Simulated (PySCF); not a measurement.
## C3H5NO: core ionisation energies

Lactonitrile, C3H5NO.
SMILES with atom numbers: `[CH3:1][C@H:2]([OH:3])[C:4]#[N:5]`

Method: delta-SCF UKS SCAN, pcX-2 on the ionised atom, pcseg-1 elsewhere, spin-free X2C (PySCF 2.14.0). Vertical ΔSCF values, vacuum level as zero.

**Question.** List the computed XPS lines with their assignment.

**Answer.** 
```tsv
atom(s)	bonded to	level	binding energy (eV)	above the level's lowest (eV)	count
O3	C and H	O 1s	539.55	0.00	1
N5	C (triple bond)	N 1s	405.37	0.00	1
C2	O, 2 C and H	C 1s	293.99	+2.45	1
C4	N (triple bond) and C	C 1s	292.41	+0.87	1
C1	C and 3 H	C 1s	291.54	0.00	1
```

The listed C 1s values span 2.45 eV, from C1 (bonded to C and 3 H) to C2 (bonded to O, 2 C and H). The widest gap between neighbouring values is 1.58 eV, between 292.41 and 293.99 eV. Summing the Pauling electronegativity differences to the bonded atoms, each weighted by its formal bond order, gives -1.05 for the lowest site and +0.54 for the highest; the largest sum, +1.47, belongs to C4, 1.58 eV below the top.

**Question.** Which photon wavelength matches the O 1s of O3 threshold?

**Answer.** λ = hc/E = 12398.42 eV Å / 539.55 eV = 22.979 Å.

**Question.** Which photon energy gives electrons from O 1s of O3 a kinetic energy of 100 eV, and what is their de Broglie wavelength?

**Answer.** hν = 539.55 + 100 = 639.55 eV, recoil neglected; λ = 12.264 Å/√(E/eV) = 1.23 Å.

The structure is a single GFN2-xTB conformer in the gas phase; no vibrational or solvent corrections.

On one thread of an x86-64 server, shared host, this took 17 s of wall time.

Conformer computed: `[CH3:1][C@H:2]([OH:3])[C:4]#[N:5]`: H–O3–C2–C1 -61°.
